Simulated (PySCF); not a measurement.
C₅H₅N.
Atom-mapped SMILES: `[N:1]#[C:2][C@:3]12[CH2:4][C@H:5]1[CH2:6]2`

Cartesian coordinates in Å at the PBE0-D3(BJ)/def2-SVP level; atoms count from 1:
```xyz
11
C5H5N angstrom
N     -2.3774    0.6446   -3.3695
C     -1.8351    0.2360   -2.4286
C     -1.1771   -0.2738   -1.2813
C     -1.5916   -0.2590    0.1606
C     -0.3312    0.4092   -0.2623
C      0.2529   -0.6837   -1.0861
H     -1.5410   -1.2033    0.7206
H     -2.4346    0.3888    0.4216
H     -0.0584    1.4624   -0.2177
H      0.4497   -1.6617   -0.6249
H      0.9579   -0.3926   -1.8713
```

NICS = −σ at a ghost point: NICS(0) at the centroid of the ring atoms, NICS(1) 1 Å to either side along the normal of their mean plane, zz for the tensor component along that normal. Level: GIAO CAM-B3LYP/pcSseg-2 (PySCF, non-relativistic, gas phase) on the PBE0-D3(BJ)/def2-SVP geometry, one conformer.

Ring bond lengths (Å): C3–C4 1.500, C4–C5 1.488, C5–C3 1.490; C3–C5 1.490, C5–C6 1.488, C6–C3 1.500.

Problem. Give the NICS values of each ring in ppm.

Solution. 
| ring | type | NICS(0) | NICS(1), two faces | NICS(1)zz, two faces | rms pucker (Å) | centre to ring atoms, mean (Å) |
| --- | --- | --- | --- | --- | --- | --- |
| C3–C4–C5 | 3-membered carbocycle; formal bonds all single | -49.5 | -8.2 / -13.6 | -22.0 / -21.5 | 0.00 | 0.86 |
| C3–C5–C6 | 3-membered carbocycle; formal bonds all single | -49.5 | -13.6 / -8.2 | -21.5 / -22.0 | 0.00 | 0.86 |

Problem. What can be read from them?

Solution. 
- C3–C4–C5: mean NICS(1)zz -21.7 ppm, shielded. C3, C4, C5 have four or more neighbours, and the NICS criterion for π rings isn't applied. NICS(0) lies 39 ppm below the mean NICS(1).
- C3–C5–C6: mean NICS(1)zz -21.8 ppm, shielded. C3, C5, C6 have four or more neighbours; no verdict on aromaticity is drawn. NICS(0) lies 39 ppm below the mean NICS(1).

Problem. List the ring angles.

Solution. 
- C3–C4–C5: C3 59.7°, C4 59.8°, C5 60.5°; sum 180.0° against 180° for a flat convex ring.
- C3–C5–C6: C3 59.7°, C5 60.5°, C6 59.8°; sum 180.0° against 180° for a flat convex ring.

Problem. What are the shieldings of the ring atoms and their hydrogens in the same run (means over atoms taken as equivalent)?

Solution. 
```csv
atoms,environment,σ isotropic (ppm),"principal values of the symmetric part, first atom (ppm)"
C3,sp3 carbon at a ring junction,188.4,"148.3, 204.0, 213.0"
C4 (×2),three-membered-ring carbon,144.5,"125.5, 144.8, 163.1"
C5,sp3 carbon at a ring junction,168.2,"139.4, 178.4, 186.7"
H7 (×2),methylene hydrogen,30.35,"25.2, 27.0, 38.8"
H8 (×2),methylene hydrogen,29.46,"24.5, 25.4, 38.5"
H9,methine hydrogen,29.08,"24.1, 25.7, 37.4"
```

Problem. How do the values depend on the level or the medium?

Solution. 
```json
{"level": "CAM-B3LYP/pcSseg-2, gas", "NICS(0), C3–C4–C5": "-49.5", "mean NICS(1)zz, C3–C4–C5": "-21.7", "NICS(0), C3–C5–C6": "-49.5", "mean NICS(1)zz, C3–C5–C6": "-21.8"}
{"level": "PBE0/pcSseg-1, gas", "NICS(0), C3–C4–C5": "-48.6", "mean NICS(1)zz, C3–C4–C5": "-21.3", "NICS(0), C3–C5–C6": "-48.6", "mean NICS(1)zz, C3–C5–C6": "-21.3"}
```

The geometry is the same throughout.

Wall times with 11 atoms in the input: PBE0/pcSseg-1 NMR shielding, 9.5 s; CAM-B3LYP/pcSseg-2 NMR shielding, 51 s. They ran on one thread (processor not recorded). This isn't a like-for-like benchmark.
